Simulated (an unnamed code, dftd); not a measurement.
Species: C3H7, charge 0, doublet. C3H7 (SMILES CC[CH2], doublet).
B3LYP-D3(BJ)/def2-TZVP minimum from the unnamed code:
```
C
H 1 1.0941
H 1 1.0944 2 106.77
C 1 1.4855 2 110.00 3 119.30
H 4 1.0819 1 120.96 2 34.73
H 4 1.0820 5 117.55 1 -170.74
C 1 1.5433 2 108.45 3 -116.56
H 7 1.0913 1 110.87 2 -62.30
H 7 1.0913 8 107.85 1 121.54
H 7 1.0924 8 108.25 9 116.89
```
Charge 0, spin multiplicity 2.

Quantity: enthalpy of formation at 298 K (by atomisation, with harmonic B3LYP-D3(BJ) thermal terms and the atoms' measured values of the G2/97 table; no spin-orbit terms), in kcal/mol. Radicals and triplets start from unrestricted determinants; spin-orbit coupling is neglected. Correlated methods leave the cores frozen. No relativity. Double hybrids freeze cores in their MP2 part. Where a partner has so few electrons that a lower coupled-cluster level is exact, that level stands in.

```
level                               program  enthalpy of formation at 298 K (kcal/mol)
---------------------------  --------------  -----------------------------------------
B3LYP/def2-TZVPD                    unnamed                                       27.3
CAM-B3LYP-D3(BJ)/def2-TZVPD  unnamed + dftd3                                       19.8
B2PLYP/def2-TZVPD                   unnamed                                       35.3
B2GP-PLYP-D3(BJ)/def2-TZVPD  unnamed + dftd3                                       35.5
CCSDT(Q)/cc-pVDZ                    unnamed                                       83.3
```
